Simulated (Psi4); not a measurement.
# NO+ (nitrosonium): PBE0/aug-cc-pVTZ

What is the vertical singlet–triplet gap of NO+ (nitrosonium) at PBE0/aug-cc-pVTZ? 

The results are computed with Psi4 1.11.

## Step 1: Starting point

The species is NO+ (2 atoms), meant as a singlet with charge +1. SMILES: `N#[O+]`. Geometry: the measured bond length.

Bond lengths: N1–O2 1.063 Å.

## Step 2: A single-point energy at PBE0/aug-cc-pVTZ

job.inp

```
memory 1.6 GB

molecule {
  1 1
  N
  O 1 r2

  r2 = 1.06322
  units angstrom
  symmetry c1
}

set globals {
  basis                aug-cc-pVTZ
  puream               true
  e_convergence        1e-09
  d_convergence        1e-08
  scf_type             pk
  dft_radial_points    99
  dft_spherical_points 590
}

E, wfn = energy('pbe0', return_wfn=True)
```

Command:

```bash
$ psi4 -n 1 job.inp job.out
```

job.out, shortened:

```text
[...]
  Running in c1 symmetry.
[...]
  Nuclear repulsion =   27.871864522413055
[...]
  Multiplicity = 1
[...]
  Nalpha       = 7
  Nbeta        = 7
[...]
    Number of basis functions: 92
[...]
   @RKS iter   1:  -129.44189811339976    1.29896e-01   1.43903e-03 ADIIS/DIIS
[...]
   @RKS iter   8:  -129.45090372463693   -1.98952e-11   3.00122e-09 DIIS
[...]
    Orbital Energies [Eh]
    ---------------------
    Doubly Occupied:
       1A    -19.843411     2A    -15.021792     3A     -1.806991
       4A     -1.114351     5A     -0.998299     6A     -0.998299
       7A     -0.930139
[...]
  @RKS Final Energy:  -129.45090372463693
   => Energetics <=
    Nuclear Repulsion Energy =             27.8718645224130555
    One-Electron Energy =                -225.1695701619822785
    Two-Electron Energy =                  79.1114564587851135
    DFT Exchange-Correlation Energy =     -11.2646545438528420
    Empirical Dispersion Energy =           0.0000000000000000
    VV10 Nonlocal Energy =                  0.0000000000000000
    Total Energy =                       -129.4509037246369303
[...]
 Multipole Moments:
 ------------------------------------------------------------------------------------
     Multipole            Electronic (a.u.)      Nuclear  (a.u.)        Total (a.u.)
 ------------------------------------------------------------------------------------
 L = 1.  Multiply by 2.5417464519 to convert [e a0] to [Debye]
 Dipole X            :         -0.0000000            0.0000000           -0.0000000
 Dipole Y            :         -0.0000000            0.0000000           -0.0000000
 Dipole Z            :         -0.1578999            0.0040314           -0.1538685
 Magnitude           :                                                    0.1538685
[...]
```

Wall time 3.9 s (1 thread of Intel Xeon 6975P-C (Granite Rapids), shared host); peak memory 0.66 GiB.

## Step 3: The triplet at the same level

input.in

```
memory 1600 mb

molecule system {
  1 3
  N      0.00000000     0.00000000     0.00000000
  O      0.00000000     0.00000000     2.00919461
  units au
  symmetry c1
  no_reorient
  no_com
}

set reference uks
set puream true
set e_convergence 1e-09
set d_convergence 1e-08
set scf_type pk
set dft_radial_points 99
set dft_spherical_points 590
set maxiter 100

energy_value, wavefunction = energy("pbe0/aug-cc-pVTZ", return_wfn=True)
oeprop(wavefunction, "LOWDIN_CHARGES", "MULLIKEN_CHARGES", "MAYER_INDICES")
print_variables()
```

Command:

```bash
$ psi4 input.in input.out -n 1
```

input.out, shortened:

```text
[...]
  Running in c1 symmetry.
[...]
  Nuclear repulsion =   27.871864537801041
[...]
  Multiplicity = 3
[...]
  Nalpha       = 8
  Nbeta        = 6
[...]
    Number of basis functions: 92
[...]
   @UKS iter   1:  -129.14561237380767    4.26182e-01   2.64862e-03 ADIIS/DIIS
[...]
   @UKS iter  13:  -129.17450241219041   -9.09495e-13   1.29301e-09 DIIS
[...]
   @S^2 Observed:                2.014962075E+00
[...]
  @UKS Final Energy:  -129.17450241219041
   => Energetics <=
    Nuclear Repulsion Energy =             27.8718645378010415
    One-Electron Energy =                -225.1144046335782605
    Two-Electron Energy =                  79.3853468835774123
    DFT Exchange-Correlation Energy =     -11.3173091999905910
    Empirical Dispersion Energy =           0.0000000000000000
    VV10 Nonlocal Energy =                  0.0000000000000000
    Total Energy =                       -129.1745024121904066
[...]
 Multipole Moments:
 ------------------------------------------------------------------------------------
     Multipole            Electronic (a.u.)      Nuclear  (a.u.)        Total (a.u.)
 ------------------------------------------------------------------------------------
 L = 1.  Multiply by 2.5417464519 to convert [e a0] to [Debye]
 Dipole X            :          0.0000000            0.0000000            0.0000000
 Dipole Y            :          0.0000000            0.0000000            0.0000000
 Dipole Z            :        -15.6159757           16.0735569            0.4575812
 Magnitude           :                                                    0.4575812
[...]
  Mulliken Charges: (a.u.)
   Center  Symbol    Alpha    Beta     Spin     Total
       1     N     3.86698  2.33223  1.53476  0.80079
       2     O     4.13302  3.66777  0.46524  0.19921
   Total alpha =  8.00000, Total beta =  6.00000, Total charge =  1.00000
  Lowdin Charges: (a.u.)
   Center  Symbol    Alpha    Beta     Spin     Total
       1     N     3.94213  2.57088  1.37124  0.48699
       2     O     4.05787  3.42912  0.62876  0.51301
  Total alpha =  8.00000, Total beta =  6.00000, Total charge =  1.00000
[...]
```

Wall time 7.5 s (1 thread of Intel Xeon 6975P-C (Granite Rapids), shared host); peak memory 0.66 GiB.

## Step 4: What came out

At PBE0/aug-cc-pVTZ:

```
                                        quantity          value
                           singlet: total energy  -129.45090 Eh
                            singlet: HOMO energy      -25.31 eV
                            singlet: LUMO energy      -13.03 eV
                          singlet: HOMO–LUMO gap       12.28 eV
                           triplet: total energy  -129.17450 Eh
     triplet: HOMO energy (highest over α and β)      -17.46 eV
                                   triplet: ⟨S²⟩          2.015
vertical energy of the triplet above the singlet       7.521 eV
```

In words: At this shape the triplet lies 7.52 eV (173 kcal/mol) above the singlet.
